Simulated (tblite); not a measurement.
Compound: C4H7FO.
Atom-mapped SMILES: `[CH2:1]=[C:2]([F:3])[CH2:4][O:5][CH3:6]` (hydrogens: H7, H8 on C1; H9, H10 on C4; H11, H12, H13 on C6)

Computed with GFN2-xTB (tblite), gas phase: nudged elastic band of 9 images (0 to 8), spring 0.2 eV/Å², climbing image at the end, force threshold 0.05 eV/Å. No saddle search or frequency run followed, so the top image need not be a first-order saddle, and its height can exceed the method's true barrier by a kcal/mol or more.

The band describes a rotation about C2–C4 (vinylic C–F carbon, sp3 carbon bound to oxygen), followed by the dihedral F3–C2–C4–O5, from the optimised start (159°) to a second optimised geometry at -82°.

Task: Give the energy profile along the converged band.

Result: 
```csv
image,dihedral (°),E (kJ/mol),C2–C4 (Å),F3···O5 (Å),largest true force (eV/Å)
0,159,0.00,1.506,3.59,0.01
1,175,1.24,1.505,3.61,0.04
2,-170,4.50,1.506,3.61,0.05
3,-154,8.77,1.507,3.58,0.05
4,-139,11.90,1.509,3.52,0.05
5,-126,12.23,1.510,3.45,0.04
6,-110,9.82,1.508,3.33,0.05
7,-96,7.06,1.507,3.20,0.03
8,-82,6.06,1.505,3.08,0.01
```

Barriers of this band. The top is image 5 at -126°: 12.23 kJ/mol forward and 6.17 kJ/mol back; the end lies 6.06 kJ/mol above the start. The central bond is 0.004 Å longer at the top than at the start.

Task: What rate follows at 200 K for crossing this barrier forward?

Result: Taking the electronic barrier for the free energy of activation (no zero-point or entropy terms, transmission 1), rate = (kT/h)·exp(−ΔE/kT) ≈ 3 × 10^9 s⁻¹, whose inverse is 4 × 10^-10 s. An error of 1 kcal/mol in the barrier changes this by a factor of 12, and the method and the loose band can each miss by that much or more.

Task: How would the two end points share their population at 200 K, from these energies alone?

Result: exp(−ΔE/kT) with ΔE = 0.063 eV gives 0.026 for the higher one (end) against 1 for the lower, without vibrational, rotational or degeneracy terms. GFN2-xTB can put conformers this close in the wrong order.

Task: How long is the path, and how are the images spaced?

Result: Cartesian distances between aligned neighbours (all atoms, Å): 0.56, 0.55, 0.58, 0.59, 0.53, 0.61, 0.55, 0.57; the sum is 4.53 Å, and the top lies 62 % of the way along.

What follows is the cost of the whole band run. Time: 2.4 s of wall time; peak memory 0.19 GiB. Hardware: one thread of an Arm Neoverse V1, shared host with 64 logical CPUs at a one-minute load of 22.
